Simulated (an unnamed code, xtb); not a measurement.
System: CH3O, net charge 0, doublet state. SMILES: C[O]

Atoms: C1, O2, H3, H4, H5. Bonds: C1-O2, C1-H3, C1-H4, C1-H5.

Optimised bond lengths (Å) and angles (degrees) at several levels: GFN2-xTB with xtb; SVWN5/def2-TZVP with the unnamed code; PBE/def2-TZVP with the unnamed code. The radical is Jahn–Teller distorted from threefold symmetry, and not in the same way at every level. With SVWN5 and PBE, H3 and H4 are mirror images and C1-H5 is the single long C-H bond. GFN2-xTB ended in the opposite distortion: H3 and H5 are the nearly equivalent pair, and C1-H4 (not listed) is a single shorter bond with a wider O-C-H angle. The H5 rows therefore do not compare like with like between GFN2-xTB and the two functionals.

```tsv
coordinate	GFN2-xTB	SVWN5/def2-TZVP	PBE/def2-TZVP
C1-O2	1.312	1.321	1.353
C1-H3	1.115	1.118	1.112
C1-H5	1.116	1.133	1.123
O2-C1-H3	110.7	115.4	114.4
O2-C1-H5	110.4	105.5	105.4
```
